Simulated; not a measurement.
# C2− (doublet): energies up the ladder

The task, for C2− (doublet): energies up the ladder. Charge -1. Spin multiplicity 2.

Program: an electronic-structure code. Level of theory: the levels named in each step. These are calculated values, not measurements.

## 1. The system as given

Bond lengths: C1–C2 1.161 Å.

Coordinates:

```xyz
2

C     0.0000    0.0000    0.0000
C     0.0000    0.0000    1.1607
```

## 2. A rough first relaxation, PBE-D4/def2-SVPD

File input.yaml:

```yaml
crystal:
  periodic: [false, false, false]
  atoms:
    - { symbol: C, position_ang: [0.0, 0.0, 0.0] }
    - { symbol: C, position_ang: [0.0, 0.0, 1.1607] }
magnetization:
  spin_polarized: true
  initial_magnetization: 1
total_charge: -1
basis:
  gaussian: { orbitals: def2-SVPD }
hamiltonian:
  xc: pbe
  dispersion: d4
relax:
  f_tol: 0.03
  max_steps: 200
```

Launch:

```sh
$ dft run input.yaml --threads 2 --pin off --max-ram 5120MiB --backend cpu --events-out ev --progress --plain --runs-dir out
```

The program printed (excerpt; [...] marks lines left out):

```text
Warning: RAYON_NUM_THREADS=2 ignored (pool sized by the plan → 2); use --threads N
[...]
Functional definition: PBE
[...]
338 factors; their error is unknown
[...]
mean field -2064.04525722 eV, -75.8522641428 hartree, gradient 1.9e-5 eV, S^2 0.752567; 4 other end points of the search recorded, 0 dependent functions left out
[...]
reference -2064.04528909 eV, -75.8522653140 hartree; 7, 6 occupied and 33, 34 virtual orbitals, 338 factors
relax step   1: F+E_penalty+E_count = -2064.06918427 eV  Δ(F+E_penalty+E_count) = +0.000e0 eV  max|allowed force component| = 1.200e1 eV/Å  Δτ_max = 0.0000 Å  (81 SCF iters, accepted)
[...]
relax step   3: F+E_penalty+E_count = -2064.67537695 eV  Δ(F+E_penalty+E_count) = -2.316e-3 eV  max|allowed force component| = 1.104e-1 eV/Å  Δτ_max = 0.0032 Å  (29 SCF iters, accepted)
[...]
relax step   4: F+E_penalty+E_count = -2064.67545729 eV  Δ(F+E_penalty+E_count) = -8.033e-5 eV  max|allowed force component| = 1.592e-3 eV/Å  Δτ_max = 0.0007 Å  (23 SCF iters, accepted)
338 factors; their error is unknown
[...]
mean field -2064.65154322 eV, -75.8745447424 hartree, gradient 6.0e-6 eV, S^2 0.752783; 5 other end points of the search recorded, 0 dependent functions left out
[...]
reference -2064.65157389 eV, -75.8745458692 hartree; 7, 6 occupied and 33, 34 virtual orbitals, 338 factors
Total energy: -2064.67548795 eV, -75.8754246949 hartree
Atom 0 at     0.000000    -0.000000    -0.056492 Å, force     0.000000    -0.000000    -0.001592 eV/Å
Atom 1 at    -0.000000     0.000000     1.217192 Å, force    -0.000000     0.000000     0.001592 eV/Å
Dipole moment:     0.000000     0.000000     0.000000 e Å
```

It took 2.8 s on 2 threads of Arm Neoverse N1, shared host; peak memory 0.083 GiB.

Relaxation path:

```
step  E - E(step 1) (eV)  largest force component (eV/Å)
   1              0.0000                         11.9975
   2             -0.6039                          0.6108
   3             -0.6062                          0.1104
   4             -0.6063                          0.0016
```

Step 1 is the start.

Before: Bond lengths: C1–C2 1.161 Å.

After: Bond lengths: C1–C2 1.274 Å.

## 3. Relaxation, PBE0-D4/def2-TZVPPD

File input.yaml:

```yaml
crystal:
  periodic: [false, false, false]
  atoms:
    - { symbol: C, position_ang: [0.0, 0.0, -0.0564917] }
    - { symbol: C, position_ang: [0.0, 0.0, 1.2171917] }
magnetization:
  spin_polarized: true
  initial_magnetization: 1
total_charge: -1
basis:
  gaussian: { orbitals: def2-TZVPPD.json }
hamiltonian:
  xc: pbe0
  dispersion: d4
relax:
  f_tol: 0.002
  max_steps: 150
```

Launch:

```sh
$ dft run input.yaml --threads 2 --pin off --max-ram 5120MiB --backend cpu --events-out ev --progress --plain --runs-dir out
```

The program printed (excerpt; [...] marks lines left out):

```text
Warning: RAYON_NUM_THREADS=2 ignored (pool sized by the plan → 2); use --threads N
[...]
Functional definition: PBE0
[...]
348 factors; their error is unknown
[...]
mean field -2066.98122476 eV, -75.9601589597 hartree, gradient 2.0e-6 eV, S^2 0.755488; 1 other end points of the search recorded, 0 dependent functions left out
[...]
reference -2066.98124892 eV, -75.9601598475 hartree; 7, 6 occupied and 67, 68 virtual orbitals, 348 factors
relax step   1: F+E_penalty+E_count = -2067.00069528 eV  Δ(F+E_penalty+E_count) = +0.000e0 eV  max|allowed force component| = 1.254e0 eV/Å  Δτ_max = 0.0000 Å  (59 SCF iters, accepted)
[...]
relax step   4: F+E_penalty+E_count = -2067.01154900 eV  Δ(F+E_penalty+E_count) = -1.459e-7 eV  max|allowed force component| = 4.659e-3 eV/Å  Δτ_max = 0.0001 Å  (37 SCF iters, accepted)
[...]
relax step   5: F+E_penalty+E_count = -2067.01154914 eV  Δ(F+E_penalty+E_count) = -1.402e-7 eV  max|allowed force component| = 5.506e-7 eV/Å  Δτ_max = 0.0000 Å  (36 SCF iters, accepted)
348 factors; their error is unknown
mean field -2066.99207718 eV, -75.9605577787 hartree, gradient 9.3e-6 eV, S^2 0.755409; 2 other end points of the search recorded, 0 dependent functions left out
[...]
reference -2066.99210126 eV, -75.9605586639 hartree; 7, 6 occupied and 67, 68 virtual orbitals, 348 factors
Total energy: -2067.01157323 eV, -75.9612742454 hartree
Atom 0 at    -0.000000     0.000000    -0.047980 Å, force    -0.000000    -0.000000     0.000001 eV/Å
Atom 1 at     0.000000    -0.000000     1.208680 Å, force     0.000000    -0.000000    -0.000001 eV/Å
Dipole moment:    -0.000000    -0.000000    -0.000000 e Å
```

It took 9.5 s on 2 threads of Arm Neoverse N1, shared host; peak memory 0.12 GiB.

Step by step:

| step | E - E(step 1) (eV) | largest force component (eV/Å) |
| --- | --- | --- |
| 1 | 0.0000 | 1.2536 |
| 2 | -0.0106 | 0.1975 |
| 3 | -0.0109 | 0.0067 |
| 4 | -0.0109 | 0.0047 |
| 5 | -0.0109 | 0.0000 |

Step 1 is the start.

Before: Bond lengths: C1–C2 1.274 Å.

After: Bond lengths: C1–C2 1.257 Å.

## 4. Frequencies, PBE0-D4/def2-TZVPPD

File input.yaml:

```yaml
crystal:
  periodic: [false, false, false]
  atoms:
    - { symbol: C, position_ang: [0.0, 0.0, -0.04797998] }
    - { symbol: C, position_ang: [0.0, 0.0, 1.20867998] }
magnetization:
  spin_polarized: true
  initial_magnetization: 1
total_charge: -1
basis:
  gaussian: { orbitals: def2-TZVPPD.json }
hamiltonian:
  xc: pbe0
  dispersion: d4
phonons: {}
```

Launch:

```sh
$ dft run input.yaml --threads 2 --pin off --max-ram 5120MiB --backend cpu --events-out ev --progress --plain --runs-dir out
```

The program printed (excerpt; [...] marks lines left out):

```text
Warning: RAYON_NUM_THREADS=2 ignored (pool sized by the plan → 2); use --threads N
[...]
[... 1 set-up line as earlier in the session ...]
[...]
348 factors; their error is unknown
[...]
mean field -2066.99207718 eV, -75.9605577787 hartree, gradient 3.2e-6 eV, S^2 0.755409; 1 other end points of the search recorded, 0 dependent functions left out
[...]
reference -2066.99210126 eV, -75.9605586639 hartree; 7, 6 occupied and 67, 68 virtual orbitals, 348 factors
[...]
348 factors; their error is unknown
[...]
mean field -2066.99207718 eV, -75.9605577787 hartree, gradient 9.3e-7 eV, S^2 0.755409; 0 other end points of the search recorded, 0 dependent functions left out
[...]
reference -2066.99210126 eV, -75.9605586639 hartree; 7, 6 occupied and 67, 68 virtual orbitals, 348 factors
[...]
348 factors; their error is unknown
[...]
reference -2066.99210126 eV, -75.9605586639 hartree; 7, 6 occupied and 67, 68 virtual orbitals, 348 factors
[...]
348 factors; their error is unknown
[...]
mean field -2066.99183359 eV, -75.9605488271 hartree, gradient 1.4e-6 eV, S^2 0.755398; 0 other end points of the search recorded, 0 dependent functions left out
[...]
reference -2066.99185767 eV, -75.9605497120 hartree; 7, 6 occupied and 67, 68 virtual orbitals, 348 factors
[...]
348 factors; their error is unknown
mean field -2066.99183642 eV, -75.9605489311 hartree, gradient 1.1e-6 eV, S^2 0.755420; 0 other end points of the search recorded, 0 dependent functions left out
[...]
reference -2066.99186052 eV, -75.9605498165 hartree; 7, 6 occupied and 67, 68 virtual orbitals, 348 factors
Total energy: -2067.01157323 eV, -75.9612742454 hartree
Atom 0 at     0.000000     0.000000    -0.047980 Å, force    -0.000000     0.000000    -0.000000 eV/Å
Atom 1 at     0.000000     0.000000     1.208680 Å, force     0.000000    -0.000000     0.000000 eV/Å
Dipole moment:     0.000000     0.000000     0.000000 e Å
Vibrations: 1873.25 cm⁻¹, zero-point energy 0.116127 eV
```

It took 5 s on 2 threads of Arm Neoverse N1, shared host; peak memory 0.12 GiB.

Harmonic frequencies (cm⁻¹; negative: imaginary): 1873.

## 5. Single point, PBE-D4/def2-TZVPPD

Edit input.yaml of step 4 so:

```diff
@@ -12,4 +12,3 @@
 hamiltonian:
-  xc: pbe0
+  xc: pbe
   dispersion: d4
-phonons: {}
```

Launch:

```sh
$ dft run input.yaml --threads 2 --pin off --max-ram 5120MiB --backend cpu --events-out ev --progress --plain --runs-dir out
```

The program printed:

```text
Warning: RAYON_NUM_THREADS=2 ignored (pool sized by the plan → 2); use --threads N
Engine: dft, aarch64-unknown-linux-gnu
[... 1 set-up line as earlier in the session ...]
  parameter kappa = 0.804
  parameter beta = 0.06672455060314922
  exchange = pbe_x(kappa = kappa, mu = beta*pi^2/3)
  correlation = pbe_c(beta = beta)
348 factors; their error is unknown
mean field evaluation 1: about -2066.7612 eV, gradient 9.2e0 eV
mean field evaluation 2: about -2066.4396 eV, gradient 1.1e1 eV
mean field evaluation 4: about -2067.1789 eV, gradient 2.1e-1 eV
mean field evaluation 8: about -2067.1775 eV, gradient 6.8e-4 eV
mean field evaluation 16: about -2066.5302 eV, gradient 2.6e-1 eV
mean field evaluation 32: about -2067.1654 eV, gradient 8.4e-1 eV
mean field -2067.17752723 eV, -75.9673729423 hartree, gradient 6.3e-6 eV, S^2 0.753006; 4 other end points of the search recorded, 0 dependent functions left out
reference -2067.17756159 eV, -75.9673742051 hartree; 7, 6 occupied and 67, 68 virtual orbitals, 348 factors
Total energy: -2067.20147805 eV, -75.9682531188 hartree
```

It took 1.5 s on 2 threads of Arm Neoverse N1, shared host; peak memory 0.092 GiB.

## 6. Single point, r2SCAN-D4/def2-TZVPPD

Edit input.yaml of step 5 so:

```diff
@@ -12,3 +12,3 @@
 hamiltonian:
-  xc: pbe
+  xc: r2scan
   dispersion: d4
```

Launch:

```sh
$ dft run input.yaml --threads 2 --pin off --max-ram 5120MiB --backend cpu --events-out ev --progress --plain --runs-dir out
```

The program printed:

```text
Warning: RAYON_NUM_THREADS=2 ignored (pool sized by the plan → 2); use --threads N
[... 1 set-up line as earlier in the session ...]
Functional definition: r2SCAN
  parameter k0 = 0.174
  parameter k1 = 0.065
  parameter a1 = 4.9479
  exchange = r2scan_x(k0 = k0, k1 = k1, a1 = a1)
  correlation = r2scan_c
348 factors; their error is unknown
mean field evaluation 1: about -2068.1872 eV, gradient 8.2e0 eV
mean field evaluation 2: about -2068.1727 eV, gradient 8.2e0 eV
mean field evaluation 4: about -2068.5366 eV, gradient 2.3e-1 eV
mean field evaluation 8: about -2068.5389 eV, gradient 2.7e-3 eV
mean field evaluation 16: about -2067.7237 eV, gradient 7.0e0 eV
mean field evaluation 32: about -2068.1447 eV, gradient 5.0e0 eV
mean field -2068.53889411 eV, -76.0174022525 hartree, gradient 2.2e-5 eV, S^2 0.755543; 4 other end points of the search recorded, 0 dependent functions left out
reference -2068.53890814 eV, -76.0174027683 hartree; 7, 6 occupied and 67, 68 virtual orbitals, 348 factors
Total energy: -2068.54400114 eV, -76.0175899325 hartree
```

Run time: 4.5 s. Hardware: 2 threads of Arm Neoverse N1, shared host; peak memory 0.12 GiB.

## 7. Single point, B3LYP-D4/def2-TZVPPD

Edit input.yaml of step 6 so:

```diff
@@ -12,3 +12,3 @@
 hamiltonian:
-  xc: r2scan
+  xc: { name: B3LYP }
   dispersion: d4
```

Launch:

```sh
$ dft run input.yaml --threads 2 --pin off --max-ram 5120MiB --backend cpu --events-out ev --progress --plain --runs-dir out
```

The program printed:

```text
Warning: RAYON_NUM_THREADS=2 ignored (pool sized by the plan → 2); use --threads N
[... 1 set-up line as earlier in the session ...]
Functional definition: B3LYP
  parameter a0 = 0.2
  parameter ax = 0.72
  parameter ac = 0.81
  exchange = (1 - a0 - ax)*slater_x + ax*b88_x + a0*exact_x
  correlation = (1 - ac)*vwn_rpa_c + ac*lyp_c
348 factors; their error is unknown
mean field evaluation 1: about -2069.7013 eV, gradient 6.1e0 eV
mean field evaluation 2: about -2069.7553 eV, gradient 4.8e0 eV
mean field evaluation 4: about -2069.8874 eV, gradient 1.4e-1 eV
mean field evaluation 8: about -2069.8962 eV, gradient 6.6e-3 eV
mean field evaluation 16: about -2069.8962 eV, gradient 2.0e-5 eV
mean field -2069.89615162 eV, -76.0672805460 hartree, gradient 3.5e-6 eV, S^2 0.754824; 1 other end points of the search recorded, 0 dependent functions left out
reference -2069.89632150 eV, -76.0672867890 hartree; 7, 6 occupied and 67, 68 virtual orbitals, 348 factors
Total energy: -2069.93564511 eV, -76.0687319052 hartree
```

Run time: 1.9 s. Hardware: 2 threads of Arm Neoverse N1, shared host; peak memory 0.11 GiB.

[end of part 1 of 2]
